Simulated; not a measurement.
BiClO in space group P4/nmm (No. 129; Bi on 2c, Cl on 2c, O on 2a), DFT-r²SCAN with PAW potentials, all energies at zero smearing, with the estimated change up to a 700 eV cutoff added, with one set of potentials and settings (totals compare only within such a set). Cell of 6 atoms (2 Bi, 2 Cl, 2 O): -28129.614 eV.

```csv
element,reference phase,E (eV/atom)
Bi,"R-3m, 2 atoms in the cell",-12411.0586
Cl,"Cmce, 4 atoms in the cell",-1083.6259
O,"C2/m, 4 atoms in the cell, spin-polarised",-566.0281
```

Formation energy per atom, worked out: (-28129.614 − 2×(-12411.0586) − 2×(-1083.6259) − 2×(-566.0281))/6 = -1.365 eV/atom (-132 kJ per mol of atoms), at 0 K, without zero-point energy or fitted corrections.

Measured, for comparison: ΔH_f (eV/atom) -1.27 [room temperature; 298 K; as given in CRC Handbook of Chemistry and Physics, Standard Thermodynamic Properties of Chemical Substances] against -1.36. The calculation is for a static lattice.

The workflow started from a Materials Project entry (that database holds measured and hypothetical structures alike); the Crystallography Open Database files this formula in space group No. 129, but the cells were not matched. Whether it is the stable phase at ambient conditions was not checked. The cell was relaxed with r²SCAN under the symmetry of its start; whether a distortion lowers the energy is not shown. A crystal of weakly bound layers computed without a dispersion correction: the cell and the soft elastic constants depend strongly on that. The references are the lowest solids computed at this level, not always the standard phases (solids in place of the gases). Scalar-relativistic: spin–orbit coupling is off unless named, which matters more the heavier the elements.

Potentials: the later of the program's two PAW sets.
